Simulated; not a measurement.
A made-up structure of C3H5N, closed shell:

C1  (-0.351, 0.965, -0.842)
C2  (1.422, -0.504, 0.279)
N3  (0.295, -0.045, 0.003)
C4  (0.208, -1.100, 0.985)
H5  (-1.076, 0.486, -1.505)
H6  (-0.905, 1.672, -0.219)
H7  (0.388, 1.502, -1.436)
H8  (-0.078, -2.108, 0.694)
H9  (0.098, -0.868, 2.042)
(Å)

It is relaxed with PBE-D4/def2-SVP and then PBE0-D4/def2-TZVP. Atoms count as bonded within 1.22 times the sum of their covalent radii (H–H: 0.88 Å). The end point is not checked to be a true minimum.

(1) Does its bonding change? (A judgement: the text doesn't fix the answer.)

## Answers

(1) Computed: No: no bond forms or breaks.

Where it ends: The first stage lowers the energy by 0.21 eV in 6 steps. It ends as C₃H₅N ([CH3][N]1[C][CH2]1):
| atom | x (Å) | y (Å) | z (Å) |
| --- | --- | --- | --- |
| C1 | -0.3528 | 0.9189 | -0.7997 |
| C2 | 1.5167 | -0.4984 | 0.2594 |
| N3 | 0.3618 | -0.0368 | -0.0137 |
| C4 | 0.2269 | -1.0657 | 0.9514 |
| H5 | -1.0685 | 0.4083 | -1.4475 |
| H6 | -0.8974 | 1.6052 | -0.1478 |
| H7 | 0.3660 | 1.4731 | -1.4046 |
| H8 | -0.1653 | -2.0252 | 0.6247 |
| H9 | 0.0127 | -0.7795 | 1.9777 |

Labels in which every atom is bracketed show which atoms are joined, not bond orders.

For scale, one of the runs: PBE0-D4/def2-TZVP relaxation, 154 basis functions, launched by `dft run in.yaml --threads 2 --pin off --events-out ev --progress --plain --max-ram 4352MiB`. The run took about 21 s on 2 CPU threads of an Arm Neoverse V1 (shared host).
